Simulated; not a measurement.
A made-up structure of C3H5N, singlet:

```csv
atom,x (Å),y (Å),z (Å)
C1,-0.1942,1.3848,-0.5701
C2,0.0400,0.3877,0.2780
C3,0.2335,-2.0272,0.5991
N4,0.0222,-1.0129,-0.1324
H5,-0.4113,1.1888,-1.6155
H6,-0.1772,2.4212,-0.2556
H7,0.2572,0.5901,1.3248
H8,-0.1841,-1.1794,-1.1174
H9,0.4362,-1.7304,1.5963
```

It is relaxed with PBE-D4/def2-SVP and then PBE0-D4/def2-TZVP. Atoms count as bonded within 1.22 times the sum of their covalent radii (H–H: 0.88 Å). The end point is not checked to be a true minimum.

(1) Does its bonding change? (Judge from chemistry; the calculation decides.)

## Answers

(1) The calculation gives: No: no bond forms or breaks.

Where it ends: The first stage lowers the energy by 0.24 eV in 6 steps. It ends as C₃H₅N ([CH][NH][CH][CH2]):
C1  (-0.196, 1.373, -0.583)
C2  (0.036, 0.372, 0.254)
C3  (0.235, -2.048, 0.604)
N4  (0.022, -0.984, -0.127)
H5  (-0.416, 1.202, -1.631)
H6  (-0.173, 2.396, -0.236)
H7  (0.258, 0.516, 1.306)
H8  (-0.184, -1.131, -1.110)
H9  (0.439, -1.675, 1.630)
(Å)

Labels in which every atom is bracketed show which atoms are joined, not bond orders.

For scale, one of the runs: PBE0-D4/def2-TZVP relaxation, 154 basis functions, launched by `dft run in.yaml --threads 2 --pin off --events-out ev --progress --plain --max-ram 4352MiB`. Hardware: 2 CPU threads of an Intel Xeon Platinum 8259CL, shared host. Wall time about 26 s.
